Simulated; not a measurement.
All values below come from frozen-core CCSD(T)/cc-pVTZ // PBE0-D3(BJ)/def2-TZVP.

Input:
```yaml
crystal:
  periodic: [false, false, false]
  atoms:
    - { symbol: C, position_ang: [1.159188, 0.234525, -0.13355] }
    - { symbol: C, position_ang: [0.566334, -1.046745, -0.012029] }
    - { symbol: C, position_ang: [-0.785635, -0.860219, 0.12263] }
    - { symbol: N, position_ang: [-1.023935, 0.481976, 0.08638] }
    - { symbol: C, position_ang: [0.149076, 1.159857, -0.06889] }
    - { symbol: H, position_ang: [2.208179, 0.454178, -0.254722] }
    - { symbol: H, position_ang: [1.073189, -1.998747, -0.022095] }
    - { symbol: H, position_ang: [-1.589155, -1.569029, 0.240192] }
    - { symbol: H, position_ang: [-1.928839, 0.907921, 0.162704] }
    - { symbol: H, position_ang: [0.171602, 2.236283, -0.12062] }
basis:
  gaussian: { orbitals: cc-pVTZ }
correlation:
  method: ccsd_t
```

Output:

```
Functional definition: HF
1270 factors; integrals over basis functions are off by at most 1.0e-3 eV
mean field evaluation 1: about -5680.2119 eV, gradient 3.6e1 eV
mean field evaluation 2: about -5680.5770 eV, gradient 3.6e1 eV
mean field evaluation 4: about -5683.9775 eV, gradient 4.2e0 eV
mean field evaluation 8: about -5684.0337 eV, gradient 2.9e-1 eV
mean field evaluation 16: about -5680.2120 eV, gradient 3.6e1 eV
mean field -5684.03409912 eV, -208.8844003661 hartree, gradient 2.5e-6 eV, S^2 0.000000; 0 other end points of the search recorded, 0 dependent functions left out
5 core orbitals not correlated
reference -5684.03409912 eV, -208.8844003661 hartree; 13, 13 occupied and 202, 202 virtual orbitals, 1270 factors
second order -23.06665048 eV of doubles, -0.00000000 eV of singles
cycle   1  -22.82268567 eV  change    2.4e-1 eV  update   1.1e-1
cycle   2  -23.41438643 eV  change   -5.9e-1 eV  update   3.1e-2
cycle   3  -23.52851721 eV  change   -1.1e-1 eV  update   1.3e-2
cycle   4  -23.51897213 eV  change    9.5e-3 eV  update   3.2e-3
cycle   5  -23.52010286 eV  change   -1.1e-3 eV  update   1.6e-3
cycle   6  -23.52075955 eV  change   -6.6e-4 eV  update   5.3e-4
cycle   7  -23.52043180 eV  change    3.3e-4 eV  update   2.9e-4
cycle   8  -23.52039954 eV  change    3.2e-5 eV  update   1.0e-4
cycle   9  -23.52043069 eV  change   -3.1e-5 eV  update   2.6e-5
perturbative correction -1.19021339 eV, -0.0437395352 hartree
Total energy: -5708.74474320 eV, -209.7924997866 hartree
```

Cost: about 2.4 core-minutes (a rough figure).
